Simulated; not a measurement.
**Relaxing Ir3Os**

Method: DFT PBE, scalar-relativistic, plane waves, PAW. Cutoff 420 eV, Γ-centred k mesh, Gaussian smearing, no spin polarisation in the final step.

Ir3Os was placed on the A15 structure type (Pm-3n, No. 223), with Os in place of Si, Ir in place of Cr, at a guessed volume.

```
CELL_PARAMETERS angstrom
4.87887 0.00000 0.00000
0.00000 4.87887 0.00000
0.00000 0.00000 4.87887
ATOMIC_POSITIONS crystal
Os 0.00000 0.00000 0.00000
Os 0.50000 0.50000 0.50000
Ir 0.00000 0.50000 0.25000
Ir 0.00000 0.50000 0.75000
Ir 0.25000 0.00000 0.50000
Ir 0.75000 0.00000 0.50000
Ir 0.50000 0.75000 0.00000
Ir 0.50000 0.25000 0.00000
```

Cell and atoms relax at zero pressure; the relaxation can't lower the symmetry of the start. After a coarse first stage the cell is made exact in the group found at 0.06 Å.

Formation energies are uncorrected and refer to the elements' standard structures at the same level.

(1) Which crystal results?

(2) What are its volume, energy, density and gap?

Results:

(1) It keeps Pm-3n (No. 223). The result has the A15 structure. Conventional cell: a = 4.933 Å. Around Os lie 12 Ir at 2.76 Å; Ir has 2 Ir at 2.47 Å, 4 Os at 2.76 Å and 8 Ir at 3.02 Å.

Space group Pm-3n (No. 223). a = 4.933 Å, b = 4.933 Å, c = 4.933 Å, α = 90.00°, β = 90.00°, γ = 90.00°
```json
{"atom": "Os", "site": "2a", "symmetry": "m-3.", "x": "0.0000", "y": "0.0000", "z": "0.0000"}
{"atom": "Ir", "site": "6c", "symmetry": "-4m.2", "x": "0.0000", "y": "0.5000", "z": "0.2500"}
```

(2) The volume per atom is 15.00 Å³. The density is 21.22 g/cm³, the energy over the elements is 0.49 eV/atom and the gap on the 8×8×8 mesh is 0 eV (a metal).

The final run used a 8×8×8 mesh on its 8-atom cell and 0.10 eV smearing. The k mesh leaves about 4 meV/atom of noise in metals. Spin–orbit coupling is left out. A structure relaxed within its symmetry needn't be a true minimum.

Cost: 3 runs of about 2 core-minutes in all, on Arm Neoverse V1 (shared hosts).